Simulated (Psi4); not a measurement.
**UHF/cc-pVDZ run of PH2 (SMILES [PH2])**

What is the vertical ionisation energy of PH2 at UHF/cc-pVDZ? 

The calculation is run with Psi4 1.11.

2 further runs of the same task are left out: 2 set aside as unsound or not needed. Runs told in other sessions of the task aren't counted.

### 1 The structure to begin with

The species is PH2 (3 atoms), meant as a doublet with charge 0. SMILES: `[PH2]`. The shape is that of a PBE0-D4/def2-TZVP optimisation.

Bond lengths: P1–H2 1.424 Å, P1–H3 1.424 Å. Angles: H2–P1–H3 91.5°.

### 2 The energy at UHF/cc-pVDZ

Input file input.in:

```
memory 1600 MB

molecule geom {
  0 2
  P      0.525730    -0.309370     0.258210
  H      0.114640     1.051490     0.176750
  H     -0.640370    -0.742120    -0.434970
  symmetry c1
}

set {
  basis     cc-pVDZ
  reference uhf
  puream    true
  scf_type  pk
  maxiter   100
}

E, wfn = energy("hf", return_wfn=True)
```

Started as:

```console
$ psi4 -n 1 input.in input.out
```

input.out:

```text
[...]
  Running in c1 symmetry.
[...]
  Nuclear repulsion =   11.408385682516982
[...]
  Multiplicity = 2
[...]
  Nalpha       = 9
  Nbeta        = 8
[...]
    Number of basis functions: 28
[...]
   @UHF iter   1:  -341.85260772208932   -4.68535e-01   4.51970e-03 DIIS/ADIIS
[...]
   @UHF iter   9:  -341.87203522929184   -1.71794e-08   4.43357e-07 DIIS
[...]
   @S^2 Observed:                7.639996073E-01
[...]
    Orbital Energies [Eh]
    ---------------------
    Alpha Occupied:
       1A    -79.960734     2A     -7.502927     3A     -5.407002
       4A     -5.393816     5A     -5.392021     6A     -0.855653
       7A     -0.518987     8A     -0.427648     9A     -0.373911
    Alpha Virtual:
      10A      0.166840    11A      0.173960    12A      0.452802
      13A      0.472760    14A      0.575414    15A      0.583878
      16A      0.620982    17A      0.629170    18A      0.633173
      19A      0.717748    20A      0.762935    21A      0.989176
      22A      1.160827    23A      1.602402    24A      1.630421
      25A      1.726305    26A      1.817332    27A      2.265234
[...]
  @UHF Final Energy:  -341.87203522929184
   => Energetics <=
    Nuclear Repulsion Energy =             11.4083856825169825
    One-Electron Energy =                -495.4251256222063944
    Two-Electron Energy =                 142.1447047103975763
    Total Energy =                       -341.8720352292917823
  UHF NO Occupations:
  HONO-2 :    7  A 1.9993405
  HONO-1 :    8  A 1.9938449
  HONO-0 :    9  A 1.0000000
  LUNO+0 :   10  A 0.0061551
  LUNO+1 :   11  A 0.0006595
[...]
 Multipole Moments:
 ------------------------------------------------------------------------------------
     Multipole            Electronic (a.u.)      Nuclear  (a.u.)        Total (a.u.)
 ------------------------------------------------------------------------------------
 L = 1.  Multiply by 2.5417464519 to convert [e a0] to [Debye]
 Dipole X            :          1.3470279           -1.5940472           -0.2470193
 Dipole Y            :         -0.7155183            0.8467280            0.1312096
 Dipole Z            :          0.0000000           -0.0000000            0.0000000
 Magnitude           :                                                    0.2797043
[...]
```

It took 2 s on 1 thread of AMD EPYC 7B13 (Zen 3), shared host; peak memory 0.27 GiB.

### 3 The singlet cation at the same level

Input file job.inp:

```
memory 1.6 GB

molecule geom {
  1 1
  P      0.525730    -0.309370     0.258210
  H      0.114640     1.051490     0.176750
  H     -0.640370    -0.742120    -0.434970
  symmetry c1
}

set globals {
  basis    cc-pVDZ
  puream   true
  scf_type pk
}

energy("hf")
```

Started as:

```console
$ psi4 job.inp job.out -n 1
```

job.out:

```text
[...]
  Running in c1 symmetry.
[...]
  Nuclear repulsion =   11.408385682516982
[...]
  Multiplicity = 1
[...]
  Nalpha       = 8
  Nbeta        = 8
[...]
    Number of basis functions: 28
[...]
   @RHF iter   1:  -341.49739667905567   -1.13324e-01   6.46042e-03 DIIS/ADIIS
[...]
   @RHF iter   7:  -341.52946713434261   -1.48435e-09   1.92203e-07 DIIS
[...]
    Orbital Energies [Eh]
    ---------------------
    Doubly Occupied:
       1A    -80.345369     2A     -7.879340     3A     -5.772283
       4A     -5.769220     5A     -5.768117     6A     -1.139852
       7A     -0.824796     8A     -0.729111
[...]
  @RHF Final Energy:  -341.52946713434261
   => Energetics <=
    Nuclear Repulsion Energy =             11.4083856825169825
    One-Electron Energy =                -489.4195283875171754
    Two-Electron Energy =                 136.4816755706575577
    Total Energy =                       -341.5294671343426103
[...]
 Multipole Moments:
 ------------------------------------------------------------------------------------
     Multipole            Electronic (a.u.)      Nuclear  (a.u.)        Total (a.u.)
 ------------------------------------------------------------------------------------
 L = 1.  Multiply by 2.5417464519 to convert [e a0] to [Debye]
 Dipole X            :          1.1363146           -1.5940472           -0.4577325
 Dipole Y            :         -0.6035898            0.8467280            0.2431382
 Dipole Z            :          0.0000000           -0.0000000            0.0000000
 Magnitude           :                                                    0.5183003
[...]
```

It took 2.1 s on 1 thread of AMD EPYC 7B13 (Zen 3), shared host; peak memory 0.27 GiB.

### 4 What came out

Level: UHF/cc-pVDZ.

| quantity | value |
| --- | --- |
| doublet PH2: total energy | -341.87204 Eh |
| doublet PH2: dipole moment | 0.71 D |
| doublet PH2: HOMO energy (highest over α and β) | -10.17 eV |
| doublet PH2: LUMO energy (lowest over α and β) | 1.32 eV |
| doublet PH2: ⟨S²⟩ | 0.764 |
| singlet cation: total energy | -341.52947 Eh |
| singlet cation: HOMO energy | -19.84 eV |
| singlet cation: LUMO energy | -8.53 eV |
| singlet cation: HOMO–LUMO gap | 11.31 eV |
| vertical ionisation energy (to the singlet cation) | 9.322 eV |

In words: Removing an electron at fixed nuclei costs 9.32 eV (215 kcal/mol).
